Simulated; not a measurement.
Input for the program: R-CAM-B3LYP/def2-TZVPPD on CH2F2 (SMILES FCF) with ghost functions. Files ending in .json are basis or fitting sets from the Basis Set Exchange.

Input:
```yaml
crystal:
  periodic: [false, false, false]
  atoms:
    - {symbol: F, position_ang: [-0.30552998, 0.07792100, 3.69133890]}
    - {symbol: C, position_ang: [0.58732533, -0.95012164, 3.77139531]}
    - {symbol: F, position_ang: [1.78837513, -0.51373751, 3.30310499]}
    - {symbol: H, position_ang: [0.23792183, -1.76449776, 3.13560427]}
    - {symbol: H, position_ang: [0.69970029, -1.23138547, 4.81951862]}
basis:
  gaussian:
    orbitals: def2-TZVPPD.json
    ghost_atoms:
      - {symbol: Ge, position_ang: [-0.70010531, 0.53473121, 0.34687054]}
      - {symbol: H, position_ang: [-0.86038231, 0.61855786, -1.18009865]}
      - {symbol: H, position_ang: [-0.37538836, -0.91919667, 0.72698455]}
      - {symbol: H, position_ang: [-2.01310343, 0.95637223, 1.01988008]}
      - {symbol: H, position_ang: [0.44308819, 1.45176820, 0.79628322]}
hamiltonian:
  xc: {name: CAM-B3LYP}
scf: {lower_state_search: off}
```

Question: Give the final energy of this run.

Answer: -239.0312 hartree.

Question: How many basis functions does it have, and what does it roughly cost on one machine?

Answer: 273 functions; about 7 core-seconds (a rough figure).
